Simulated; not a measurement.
Input

```yaml
crystal:
  lattice:
    - [3.6642338684, 0.0, 0.0]
    - [-1.8321169342, 3.1733196154, 0.0]
    - [0.0, 0.0, 12.2223071592]
  atoms:
    - { symbol: Pr, position: [1.0, 0.0, 0.0], spin: 2.405 }
    - { symbol: Pr, position: [1.0, 0.0, 0.5], spin: 2.405 }
    - { symbol: Pr, position: [0.3333333333, 0.6666666667, 0.75], spin: -2.616 }
    - { symbol: Pr, position: [0.6666666667, 0.3333333333, 0.25], spin: -2.616 }
hamiltonian:
  xc: r2scan
  pseudopotentials:
    kind: paw
    paw:
      Pr: "pseudopotentials/Pr.paw"
basis:
  ecutwfc: 500
  fft_grid_basis: typed
kpoints:
  mp_grid: { grid: [13, 13, 4], shift: [0, 0, 0] }
magnetization:
  spin_polarized: true
scf:
  occupations: { method: fermi_dirac, width: 0.05 }
output:
  stress: true
```

and its output:

```
band count auto-derived: 59 (N_el = 52.0; filled up to band 26; 38 by the electrons, moments and atoms)
Engine: dft, aarch64-unknown-linux-gnu
Pseudopotentials: kind: paw
Pseudopotential: Pr, paw, valence charge 13, recommended cutoff 500 eV (meta_gga) 
Functional definition: r2SCAN
  parameter k0 = 0.174
  parameter k1 = 0.065
  parameter a1 = 4.9479
  exchange = r2scan_x(k0 = k0, k1 = k1, a1 = a1)
  correlation = r2scan_c
Crystal: 4 atoms, lattice volume = 142.118 Å³
Basis set: ecut = 500 eV, 3645 PW (Γ), exchange–correlation on 108×108×360 points (64 copies of the dense FFT grid, shifted against one another)
Bands: 59, of which v1, the nominal top of the filled ones, is band 26 counted from 1 (25 counted from 0)
Symmetry: 24 space group operations
Space group: P63/mmc (ITA 194), of the structure as read, at distance tolerance 5.2e-5 Å
Magnetic group: BNS 194.263 (UNI 1493), of the structure as read, at distance tolerance 5.2e-5 Å
k-points: 63 of 676
Non-local potential: Pr, projectors of the file, l = 0: 3, l = 1: 2, l = 2: 2, l = 3: 3
PAW form: soft (Blöchl's): semilocal exchange-correlation on the pseudo side does not see the compensation charge
PAW frozen core: Pr, regenerated for the run's functional (the file was generated under x = pbe(κ = 0.804, μ = 0.2195149727645171), c = pbe(β = 0.06672455060314922))
PAW one-centre angular grid: Pr, 2702 points (default); XC on 160 Gauss nodes
Initial density: superposition of atomic densities (chi_scale 0.1, normalization cell)
Starting moments: Σ|m| = 10.042 μB on 4 of 4 sites
Initial wavefunctions: pseudopotential atomic-orbital guess
Functional: x = r2scan, c = r2scan; τ floored in thin density (d = 2e-4 eV/Å³)
iter 1 solved again at ethr=1.34e-3 eV; its pass at ethr=3.10e-3 eV (dr2=6.99e-1 eV) is discarded
SCF iter   1: F=—  HF=-27788.210067 eV  |F-HF|=—  |Δ(HF+E_count)|=         —  Δρ=3.15e-2 (↑3.15e-2 ↓3.14e-2)  dr2=7.27e-1  dr2_τ=9.93e-3  dr2_m=1.12e0  M=-0.290 μB ∫|m|=9.374 μB  β_m=0.90  ethr=1.34e-3  ⟨swp⟩=2.0  Hψ=31826  notcnv=0
Mixer restart at iter 1: flushing history
spin=Collinear: Kerker preconditioning applied to the charge; magnetization (m = ρ↑ − ρ↓) channel mixes plain (no charge-response kernel on spin).
...
Mixer restart at iter 29: flushing history
SCF iter  30: F=—  HF=-27794.328141 eV  |F-HF|=—  |Δ(HF+E_count)|=    4.72e0  Δρ=3.70e-3 (↑4.52e-4 ↓3.70e-3)  dr2=1.55e-2  dr2_τ=1.15e-4  dr2_m=4.18e-3  M=-0.449 μB ∫|m|=10.766 μB  β_m=1.00  ethr=9.62e-5  ⟨swp⟩=4.7  Hψ=17400  notcnv=0  defer=1777
SCF iter  31: F=—  HF=-27794.325801 eV  |F-HF|=—  |Δ(HF+E_count)|=   2.34e-3  Δρ=1.27e-3 (↑1.27e-3 ↓1.23e-3)  dr2=4.88e-3  dr2_τ=4.50e-5  dr2_m=1.53e-4  M=-0.445 μB ∫|m|=10.737 μB  β_m=1.00  ethr=2.98e-5  ⟨swp⟩=2.2  Hψ=12199  notcnv=0  defer=1844  κ⁻¹=1.0e0(r=1)
SCF iter  32: F=—  HF=-27794.326777 eV  |F-HF|=—  |Δ(HF+E_count)|=   9.76e-4  Δρ=7.72e-4 (↑7.72e-4 ↓6.63e-4)  dr2=1.37e-3  dr2_τ=1.47e-5  dr2_m=9.03e-5  M=-0.441 μB ∫|m|=10.708 μB  β_m=1.00  ethr=9.38e-6  ⟨swp⟩=2.1  Hψ=11882  notcnv=0  defer=1873  κ⁻¹=1.1e-1(r=2)
SCF iter  33: F=—  HF=-27794.327776 eV  |F-HF|=—  |Δ(HF+E_count)|=         —  Δρ=4.04e-4 (↑3.76e-4 ↓4.04e-4)  dr2=5.80e-4  dr2_τ=2.11e-6  dr2_m=1.43e-5  M=-0.440 μB ∫|m|=10.685 μB  ethr=2.64e-6  ⟨swp⟩=2.0  Hψ=11777  notcnv=0  defer=1875
Mixer restart at iter 33: flushing history
SCF iter  34: F=—  HF=-27794.357197 eV  |F-HF|=—  |Δ(HF+E_count)|=         —  Δρ=1.78e-5 (↑1.78e-5 ↓1.35e-5)  dr2=7.37e-7  dr2_τ=4.21e-9  dr2_m=4.07e-8  M=-0.367 μB ∫|m|=10.770 μB  β_m=1.00  ethr=2.39e-9  ⟨swp⟩=3.0  Hψ=17835  notcnv=0  defer=864
SCF iter  35: F=—  HF=-27794.357197 eV  |F-HF|=—  |Δ(HF+E_count)|=   6.70e-7  Δρ=1.35e-5 (↑1.35e-5 ↓1.08e-5)  dr2=5.04e-7  dr2_τ=2.35e-9  dr2_m=1.82e-8  M=-0.366 μB ∫|m|=10.769 μB  β_m=1.00  ethr=1.42e-9  ⟨swp⟩=2.0  Hψ=9706  notcnv=0  defer=855  κ⁻¹=1.0e0(r=1)
SCF iter  36: F=—  HF=-27794.357199 eV  |F-HF|=—  |Δ(HF+E_count)|=   1.20e-6  Δρ=5.84e-6 (↑5.49e-6 ↓5.84e-6)  dr2=1.52e-7  dr2_τ=5.37e-10  dr2_m=5.58e-9  M=-0.366 μB ∫|m|=10.769 μB  β_m=1.00  ethr=9.69e-10  ⟨swp⟩=2.4  Hψ=11131  notcnv=0  defer=863  κ⁻¹=8.6e-2(r=2)
SCF iter  37: F=—  HF=-27794.357199 eV  |F-HF|=—  |Δ(HF+E_count)|=   2.88e-7  Δρ=3.25e-6 (↑3.25e-6 ↓2.98e-6)  dr2=6.27e-8  dr2_τ=2.35e-10  dr2_m=3.43e-10  M=-0.366 μB ∫|m|=10.768 μB  β_m=1.00  ethr=2.93e-10  ⟨swp⟩=2.6  Hψ=11274  notcnv=0  defer=872  κ⁻¹=4.5e-2(r=3)
SCF iter  38: F=—  HF=-27794.357199 eV  |F-HF|=—  |Δ(HF+E_count)|=   4.82e-8  Δρ=2.01e-6 (↑2.01e-6 ↓1.73e-6)  dr2=2.22e-8  dr2_τ=1.15e-10  dr2_m=7.64e-10  M=-0.365 μB ∫|m|=10.768 μB  β_m=1.00  ethr=1.21e-10  ⟨swp⟩=2.1  Hψ=10603  notcnv=0  defer=878  κ⁻¹=1.2e-2(r=4)
SCF iter  39: F=—  HF=-27794.357199 eV  |F-HF|=—  |Δ(HF+E_count)|=   1.47e-8  Δρ=1.03e-6 (↑1.01e-6 ↓1.03e-6)  dr2=3.81e-9  dr2_τ=3.27e-11  dr2_m=3.04e-11  M=-0.365 μB ∫|m|=10.768 μB  β_m=1.00  ethr=4.28e-11  ⟨swp⟩=2.0  Hψ=10723  notcnv=0  defer=878  κ⁻¹=2.2e-3(r=5)
SCF iter  40: F=-27794.357199 eV  HF=-27794.357199 eV  |F-HF|=6.56e-8  |Δ(HF+E_count)|=   3.54e-9  Δρ=4.76e-6 (↑4.76e-6 ↓3.19e-6)  dr2=7.06e-8  dr2_τ=6.33e-11  dr2_m=9.69e-9  M=-0.365 μB ∫|m|=10.768 μB  ethr=7.32e-12  ⟨swp⟩=1.3  Hψ=19119  notcnv=0
SCF 1 converged in 40 iterations: F = -27794.357199 eV  dr2 = 7.06e-8
Symmetry: 4 space group operations
k-points: 147 of 676 (time reversal used)
Initial density: read from a saved state, or passed on in memory by an earlier SCF of this step, an earlier step, the calling program or the single point that the run made first
Starting moments: Σ|m| = 10.042 μB on 4 of 4 sites; this step starts from the density that it was given
Initial wavefunctions: those read from a saved state, or passed on in memory by an earlier step or the calling program
iter 1 solved again at ethr=1.36e-10 eV; its pass at ethr=1.92e-6 eV (dr2=7.06e-8 eV) is discarded
SCF iter   1: F=—  HF=-27794.357199 eV  |F-HF|=—  |Δ(HF+E_count)|=         —  Δρ=4.76e-6 (↑4.76e-6 ↓3.19e-6)  dr2=7.06e-8  dr2_τ=6.30e-11  dr2_m=9.69e-9  M=-0.365 μB ∫|m|=10.768 μB  ethr=1.36e-10  ⟨swp⟩=1.0  Hψ=70575  notcnv=0
spin=Collinear: Kerker preconditioning applied to the charge; magnetization (m = ρ↑ − ρ↓) channel mixes plain (no charge-response kernel on spin).
SCF iter   2: F=—  HF=-27794.375309 eV  |F-HF|=—  |Δ(HF+E_count)|=   1.81e-2  Δρ=7.99e-4 (↑7.99e-4 ↓3.36e-4)  dr2=9.51e-4  dr2_τ=3.94e-5  dr2_m=2.54e-4  M=-0.438 μB ∫|m|=10.831 μB  ethr=1.92e-6  ⟨swp⟩=1.0  Hψ=69798  notcnv=0
SCF iter   3: F=—  HF=-27794.404739 eV  |F-HF|=—  |Δ(HF+E_count)|=   2.94e-2  Δρ=8.61e-4 (↑5.43e-4 ↓8.61e-4)  dr2=1.62e-3  dr2_τ=2.92e-5  dr2_m=3.61e-4  M=-0.453 μB ∫|m|=10.920 μB  ethr=1.92e-6  ⟨swp⟩=1.0  Hψ=60009  notcnv=0
```

The calculation hadn't finished when its time ran out.

With an open f shell the SCF can settle in more than one state.
